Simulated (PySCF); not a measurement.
# H2O: NMR shifts at several levels of theory, part 2 of 2

PySCF 2.14.0. Atoms count from 0. The steps go on from the part before.

## (8) Nuclear shieldings: LC-wPBE/ANO-RCC-VDZP

What the job is given:

```
{"job": {"kind": "nmr", "xc": "LC-wPBE", "basis": "ANO-RCC-VDZP", "pop": false}, "charge": 0, "multiplicity": 1}
O      0.004291     0.378521    -0.002555
H     -0.768585    -0.189524    -0.011120
H      0.775774    -0.191535     0.001121
```

With the program's defaults for keys left out, this is: GIAO LC-wPBE/ANO-RCC-VDZP NMR shielding, non-relativistic, gas phase.

The program printed:

```text
coarse grid: 2328 points
cycle   1  E = -76.3520829566  dE = -7.634e-02  |g| = 5.632e-01  |ddm| = 1.994e+00
cycle   2  E = -76.3562795969  dE = -4.197e-03  |g| = 5.708e-01  |ddm| = 6.788e-01
cycle   3  E = -76.4169161816  dE = -6.064e-02  |g| = 2.757e-02  |ddm| = 3.062e-01
cycle   4  E = -76.4170629248  dE = -1.467e-04  |g| = 4.314e-03  |ddm| = 1.744e-02
cycle   5  E = -76.4170702603  dE = -7.335e-06  |g| = 6.506e-04  |ddm| = 5.075e-03
final grid: 21952 points
cycle   6  E = -76.4127766100  dE = -1.400e-05  |g| = 1.041e-03  |ddm| = 1.506e-02
cycle   7  E = -76.4127769548  dE = -3.448e-07  |g| = 2.312e-04  |ddm| = 1.481e-03
cycle   8  E = -76.4127769771  dE = -2.226e-08  |g| = 1.062e-04  |ddm| = 3.257e-04
cycle   9  E = -76.4127769795  dE = -2.461e-09  |g| = 4.865e-05  |ddm| = 9.567e-05
cycle  10  E = -76.4127769882  dE = -8.693e-09  |g| = 8.113e-06  |ddm| = 4.348e-05
cycle  11  E = -76.4127769882  dE = -1.708e-11  |g| = 4.849e-07  |ddm| = 9.236e-06
converged SCF energy = -76.4127769882

GIAO shielding tensors (ppm)
atom      isotropic    diamagn.    paramagn.     s11        s22        s33       span
  0 O      337.879     379.142     -41.263    311.296    325.644    376.697     65.401
  1 H       30.709      31.474      -0.764     23.780     24.517     43.831     20.051
  2 H       30.708      31.469      -0.761     23.780     24.517     43.829     20.049
```

Wall time 0.61 s (1 thread of Intel Xeon at 2.30GHz, shared host).

In short: δ O0 0.0, H1 1.11 ppm (means over like atoms).

## (9) Shielding tensors: HSE06/ANO-RCC-VDZP

What the job is given:

```
{"job": {"kind": "nmr", "xc": "HSE06", "basis": "ANO-RCC-VDZP", "pop": false}, "charge": 0, "multiplicity": 1}
O      0.004291     0.378521    -0.002555
H     -0.768585    -0.189524    -0.011120
H      0.775774    -0.191535     0.001121
```

With the program's defaults for keys left out, this is: GIAO HSE06/ANO-RCC-VDZP NMR shielding, non-relativistic, gas phase.

The program printed:

```text
coarse grid: 2328 points
cycle   1  E = -76.2989600908  dE =  1.855e-02  |g| = 6.353e-01  |ddm| = 1.986e+00
cycle   2  E = -76.1699978765  dE =  1.290e-01  |g| = 1.025e+00  |ddm| = 1.007e+00
cycle   3  E = -76.3804347723  dE = -2.104e-01  |g| = 2.439e-02  |ddm| = 6.092e-01
cycle   4  E = -76.3805513829  dE = -1.166e-04  |g| = 4.806e-03  |ddm| = 1.750e-02
cycle   5  E = -76.3805567441  dE = -5.361e-06  |g| = 5.109e-04  |ddm| = 3.201e-03
final grid: 21952 points
cycle   6  E = -76.3765927438  dE = -1.464e-05  |g| = 9.363e-04  |ddm| = 1.744e-02
cycle   7  E = -76.3765927255  dE =  1.824e-08  |g| = 9.757e-04  |ddm| = 1.143e-03
cycle   8  E = -76.3765929054  dE = -1.799e-07  |g| = 2.393e-04  |ddm| = 6.596e-04
cycle   9  E = -76.3765929086  dE = -3.161e-09  |g| = 2.801e-05  |ddm| = 1.539e-04
cycle  10  E = -76.3765929088  dE = -1.549e-10  |g| = 1.933e-06  |ddm| = 2.233e-05
converged SCF energy = -76.3765929088

GIAO shielding tensors (ppm)
atom      isotropic    diamagn.    paramagn.     s11        s22        s33       span
  0 O      333.917     379.227     -45.310    306.836    324.036    370.879     64.043
  1 H       30.842      31.372      -0.530     23.954     24.789     43.782     19.828
  2 H       30.840      31.367      -0.527     23.953     24.788     43.780     19.827
```

Run time: 0.63 s. Hardware: 1 thread of Intel Xeon at 2.30GHz, shared host.

This run: δ O0 0.0, H1 0.92 ppm (means over like atoms).

## (10) Shielding tensors: revPBE/ANO-RCC-VDZP

What the job is given:

```
{"job": {"kind": "nmr", "xc": "revPBE", "basis": "ANO-RCC-VDZP", "pop": false}, "charge": 0, "multiplicity": 1}
O      0.004291     0.378521    -0.002555
H     -0.768585    -0.189524    -0.011120
H      0.775774    -0.191535     0.001121
```

Method: GIAO revPBE/ANO-RCC-VDZP NMR shielding, non-relativistic, gas phase.

The program printed:

```text
coarse grid: 2328 points
cycle   1  E = -76.3295918944  dE =  6.465e-02  |g| = 7.059e-01  |ddm| = 2.003e+00
cycle   2  E = -76.0066775312  dE =  3.229e-01  |g| = 1.438e+00  |ddm| = 1.354e+00
cycle   3  E = -76.4316264608  dE = -4.249e-01  |g| = 2.436e-02  |ddm| = 9.216e-01
cycle   4  E = -76.4317461266  dE = -1.197e-04  |g| = 8.053e-03  |ddm| = 1.971e-02
cycle   5  E = -76.4317575490  dE = -1.142e-05  |g| = 1.375e-03  |ddm| = 4.996e-03
cycle   6  E = -76.4317579202  dE = -3.713e-07  |g| = 4.117e-05  |ddm| = 1.028e-03
final grid: 21952 points
cycle   7  E = -76.4291851102  dE = -1.452e-05  |g| = 4.372e-03  |ddm| = 2.341e-02
cycle   8  E = -76.4291753177  dE =  9.793e-06  |g| = 8.308e-03  |ddm| = 7.241e-03
cycle   9  E = -76.4291889507  dE = -1.363e-05  |g| = 1.876e-04  |ddm| = 4.870e-03
cycle  10  E = -76.4291889577  dE = -6.991e-09  |g| = 1.785e-05  |ddm| = 1.946e-04
cycle  11  E = -76.4291889577  dE = -6.995e-11  |g| = 1.548e-06  |ddm| = 2.144e-05
converged SCF energy = -76.4291889577

GIAO shielding tensors (ppm)
atom      isotropic    diamagn.    paramagn.     s11        s22        s33       span
  0 O      330.207     378.763     -48.556    300.206    322.642    367.774     67.568
  1 H       31.325      31.698      -0.373     24.657     25.534     43.783     19.125
  2 H       31.324      31.693      -0.369     24.657     25.534     43.781     19.124
```

It took 0.47 s on 1 thread of Intel Xeon at 2.30GHz, shared host.

Key values: δ O0 0.0, H1 0.49 ppm (means over like atoms).

## (11) NMR shieldings: OLYP/ANO-RCC-VDZP

What the job is given:

```
{"job": {"kind": "nmr", "xc": "OLYP", "basis": "ANO-RCC-VDZP", "pop": false}, "charge": 0, "multiplicity": 1}
O      0.004291     0.378521    -0.002555
H     -0.768585    -0.189524    -0.011120
H      0.775774    -0.191535     0.001121
```

With the program's defaults for keys left out, this is: GIAO OLYP/ANO-RCC-VDZP NMR shielding, non-relativistic, gas phase.

The program printed:

```text
coarse grid: 2328 points
cycle   1  E = -76.3252343435  dE =  6.390e-02  |g| = 7.114e-01  |ddm| = 2.005e+00
cycle   2  E = -75.9941163303  dE =  3.311e-01  |g| = 1.445e+00  |ddm| = 1.422e+00
cycle   3  E = -76.4299885049  dE = -4.359e-01  |g| = 2.135e-02  |ddm| = 9.679e-01
cycle   4  E = -76.4300735149  dE = -8.501e-05  |g| = 7.832e-03  |ddm| = 1.732e-02
cycle   5  E = -76.4300845860  dE = -1.107e-05  |g| = 1.150e-03  |ddm| = 4.568e-03
cycle   6  E = -76.4300848559  dE = -2.698e-07  |g| = 3.741e-05  |ddm| = 1.188e-03
final grid: 21952 points
cycle   7  E = -76.4307464434  dE = -9.812e-06  |g| = 7.213e-03  |ddm| = 2.469e-02
cycle   8  E = -76.4307189383  dE =  2.751e-05  |g| = 1.378e-02  |ddm| = 1.221e-02
cycle   9  E = -76.4307568293  dE = -3.789e-05  |g| = 1.279e-04  |ddm| = 8.224e-03
cycle  10  E = -76.4307568338  dE = -4.466e-09  |g| = 9.353e-06  |ddm| = 2.423e-04
cycle  11  E = -76.4307568338  dE = -1.835e-11  |g| = 5.073e-07  |ddm| = 6.698e-06
converged SCF energy = -76.4307568338

GIAO shielding tensors (ppm)
atom      isotropic    diamagn.    paramagn.     s11        s22        s33       span
  0 O      330.621     378.124     -47.503    300.167    323.854    367.843     67.676
  1 H       31.221      31.626      -0.405     24.537     25.347     43.780     19.243
  2 H       31.220      31.621      -0.401     24.536     25.347     43.778     19.242
```

Wall time 0.48 s (1 thread of Intel Xeon at 2.30GHz, shared host).

In short: δ O0 0.0, H1 0.57 ppm (means over like atoms).

## (12) NMR shieldings: HCTH407/ANO-RCC-VDZP

What the job is given:

```
{"job": {"kind": "nmr", "xc": "HCTH407", "basis": "ANO-RCC-VDZP", "pop": false}, "charge": 0, "multiplicity": 1}
O      0.004291     0.378521    -0.002555
H     -0.768585    -0.189524    -0.011120
H      0.775774    -0.191535     0.001121
```

Level: GIAO HCTH407/ANO-RCC-VDZP NMR shielding, non-relativistic, gas phase.

The program printed:

```text
coarse grid: 2328 points
cycle   1  E = -76.3299627022  dE =  6.955e-02  |g| = 7.387e-01  |ddm| = 2.008e+00
cycle   2  E = -75.9924322775  dE =  3.375e-01  |g| = 1.471e+00  |ddm| = 1.410e+00
cycle   3  E = -76.4431038049  dE = -4.507e-01  |g| = 2.175e-02  |ddm| = 9.525e-01
cycle   4  E = -76.4432009915  dE = -9.719e-05  |g| = 8.096e-03  |ddm| = 1.964e-02
cycle   5  E = -76.4432124495  dE = -1.146e-05  |g| = 1.575e-03  |ddm| = 4.868e-03
cycle   6  E = -76.4432129374  dE = -4.879e-07  |g| = 4.874e-05  |ddm| = 1.184e-03
final grid: 21952 points
cycle   7  E = -76.4435806924  dE = -1.734e-05  |g| = 8.061e-04  |ddm| = 2.350e-02
cycle   8  E = -76.4435808494  dE = -1.569e-07  |g| = 3.758e-04  |ddm| = 1.375e-03
cycle   9  E = -76.4435808547  dE = -5.338e-09  |g| = 3.480e-04  |ddm| = 4.040e-04
cycle  10  E = -76.4435808788  dE = -2.414e-08  |g| = 1.032e-05  |ddm| = 2.194e-04
cycle  11  E = -76.4435808789  dE = -2.044e-11  |g| = 2.402e-06  |ddm| = 1.332e-05
converged SCF energy = -76.4435808789

GIAO shielding tensors (ppm)
atom      isotropic    diamagn.    paramagn.     s11        s22        s33       span
  0 O      330.221     378.462     -48.241    300.062    321.979    368.621     68.559
  1 H       31.099      31.537      -0.438     24.372     25.231     43.695     19.323
  2 H       31.098      31.532      -0.434     24.371     25.231     43.693     19.321
```

Run time: 0.66 s. Hardware: 1 thread of Intel Xeon at 2.30GHz, shared host.

This run: δ O0 0.0, H1 0.62 ppm (means over like atoms).

## (13) NMR shieldings: wB97X/ANO-RCC-VDZP

What the job is given:

```
{"job": {"kind": "nmr", "xc": "wB97X", "basis": "ANO-RCC-VDZP", "pop": false}, "charge": 0, "multiplicity": 1}
O      0.004291     0.378521    -0.002555
H     -0.768585    -0.189524    -0.011120
H      0.775774    -0.191535     0.001121
```

With the program's defaults for keys left out, this is: GIAO wB97X/ANO-RCC-VDZP NMR shielding, non-relativistic, gas phase.

The program printed:

```text
coarse grid: 2328 points
cycle   1  E = -76.3696425551  dE = -6.785e-02  |g| = 5.624e-01  |ddm| = 1.998e+00
cycle   2  E = -76.3711896955  dE = -1.547e-03  |g| = 5.816e-01  |ddm| = 6.795e-01
cycle   3  E = -76.4347466071  dE = -6.356e-02  |g| = 2.591e-02  |ddm| = 3.133e-01
cycle   4  E = -76.4348784161  dE = -1.318e-04  |g| = 4.187e-03  |ddm| = 1.575e-02
cycle   5  E = -76.4348846187  dE = -6.203e-06  |g| = 6.417e-04  |ddm| = 4.236e-03
final grid: 21952 points
cycle   6  E = -76.4315749588  dE = -1.424e-05  |g| = 2.747e-03  |ddm| = 1.778e-02
cycle   7  E = -76.4315751718  dE = -2.130e-07  |g| = 2.821e-03  |ddm| = 3.078e-03
cycle   8  E = -76.4315766549  dE = -1.483e-06  |g| = 1.202e-04  |ddm| = 1.540e-03
cycle   9  E = -76.4315766639  dE = -8.985e-09  |g| = 2.818e-05  |ddm| = 2.377e-04
cycle  10  E = -76.4315766644  dE = -4.189e-10  |g| = 6.211e-06  |ddm| = 5.769e-05
converged SCF energy = -76.4315766644

GIAO shielding tensors (ppm)
atom      isotropic    diamagn.    paramagn.     s11        s22        s33       span
  0 O      335.741     379.091     -43.350    309.008    324.902    373.313     64.305
  1 H       30.802      31.488      -0.685     23.893     24.689     43.825     19.932
  2 H       30.801      31.483      -0.682     23.892     24.688     43.823     19.931
```

Run time: 0.5 s. Hardware: 1 thread of Intel Xeon at 2.30GHz, shared host.

Key values: δ O0 0.0, H1 1.07 ppm (means over like atoms).

## (14) Comparing the runs: NMR shifts

Isotropic shieldings (ppm), means over like atoms, with basis size and wall time:

```tsv
run	H1	O0	functions	time
mPW1PW91/ANO-RCC-VDZP	30.85	333.7	24	0.54 s
WP04/ANO-RCC-VDZP	30.83	322.5	24	0.36 s
B97-2/ANO-RCC-VDZP	30.92	332.5	24	0.36 s
BHandHLYP/ANO-RCC-VDZP	30.57	334.3	24	0.33 s
CAM-B3LYP/ANO-RCC-VDZP	30.76	334.6	24	0.37 s
wB97X-D/ANO-RCC-VDZP	30.83	334.4	24	0.34 s
LC-wPBE/ANO-RCC-VDZP	30.71	337.9	24	0.61 s
HSE06/ANO-RCC-VDZP	30.84	333.9	24	0.63 s
revPBE/ANO-RCC-VDZP	31.32	330.2	24	0.47 s
OLYP/ANO-RCC-VDZP	31.22	330.6	24	0.48 s
HCTH407/ANO-RCC-VDZP	31.10	330.2	24	0.66 s
wB97X/ANO-RCC-VDZP	30.80	335.7	24	0.5 s
```

## (15) Results

This closing draws on all 2 parts.

| quantity | value |
| --- | --- |
| 1H shifts against TMS (mPW1PW91/ANO-RCC-VDZP, means over atoms taken as alike) | 0.96 ppm |
| shieldings of O (mPW1PW91/ANO-RCC-VDZP) | O0 333.7 ppm |
| range of the shielding of O0 | 322.5 to 337.9 ppm |

**Reading.** Single values in the summary come from the first run of each kind that ended normally (mPW1PW91/ANO-RCC-VDZP), which need not be the best level. At mPW1PW91/ANO-RCC-VDZP: The widest tensor belongs to O0: span 64 ppm, with a paramagnetic part of -46 ppm. Across the 12 runs the shielding of O0 moves most, between 322.5 (WP04/ANO-RCC-VDZP) and 337.9 ppm (LC-wPBE/ANO-RCC-VDZP).
